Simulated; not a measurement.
Pulling on the N1–H2 bond in NH (multiplicity 3 held). Energies count from the point at 1.042 Å.


R- and RO- levels are restricted; in cc, def2 and unpolarised 6-31G sets they are followed outwards from rest.

Frozen-core correlation.

Run with an electronic-structure code.

Task: One of these levels gives 6.716 eV for the energy at R = 4.168 Å. Name it.
A) RO-MP2/cc-pVTZ
B) RO-PBE/cc-pVTZ
C) RO-B3LYP/cc-pVTZ
D) RO-HF/cc-pVTZ

Result: C, RO-B3LYP/cc-pVTZ. The others give 9.331 (RO-HF/cc-pVTZ), 6.058 (RO-PBE/cc-pVTZ), 4.651 (RO-MP2/cc-pVTZ)

Doubts at one or more of the structures used: a restricted determinant that unrestricted orbitals would lower (RO-HF/cc-pVTZ, RO-PBE/cc-pVTZ, RO-B3LYP/cc-pVTZ, RO-MP2/cc-pVTZ).
